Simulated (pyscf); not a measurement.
Thermochemistry of product channels of HO–Ta(F)(F)(F)–F (SMILES [OH][Ta]([F])([F])([F])[F]) + H• (SMILES [H]) on the doublet surface, in kcal/mol, from ωB97M-D3(BJ)/def2-TZVP energies (ideal gas, 1 atm, RRHO with modes under 100 cm⁻¹ raised to 100, one conformer, R ln 2 for chiral ones without a mode under 150 cm⁻¹). PySCF, gas phase, ωB97X-D3(BJ)/def2-SVP geometries.

```
products                                                                             ΔE  ΔH(298 K)  ΔG(900 K)  ΔG(1200 K)
-------------------------------------------------------------------------------  ------  ---------  ---------  ----------
[HO–Ta(F)(F)–F]• (SMILES [OH][Ta]([F])([F])[F]) + HF (SMILES F)                    -1.9       +2.0       -8.2           ?
H₂O (SMILES O) + F–Ta(F)–F (SMILES [F][Ta]([F])[F]) [singlet] + F• (SMILES [F])  +123.1     +126.8      +93.0       +83.1
[O–Ta(F)(F)(F)–F]• (SMILES [O][Ta]([F])([F])([F])[F]) + H₂ (SMILES [H][H])            ?      +14.7      +11.3           ?
```

Task: Fill in the missing entries.

Result: 
- [HO–Ta(F)(F)–F]• (SMILES [OH][Ta]([F])([F])[F]) + HF (SMILES F), ΔG(1200 K): -10.8
- [O–Ta(F)(F)(F)–F]• (SMILES [O][Ta]([F])([F])([F])[F]) + H₂ (SMILES [H][H]), ΔE: +15.3
- [O–Ta(F)(F)(F)–F]• (SMILES [O][Ta]([F])([F])([F])[F]) + H₂ (SMILES [H][H]), ΔG(1200 K): +10.5

These are energies of the channels, which say nothing of barriers. Left out: orbital degeneracy and the spin-orbit lowering of F. Open-shell species with a d-block atom are single-reference here; other states, and whether the spin sits on metal or ligand, were not checked. Elements past Kr carry the def2 core potentials, without spin-orbit coupling.
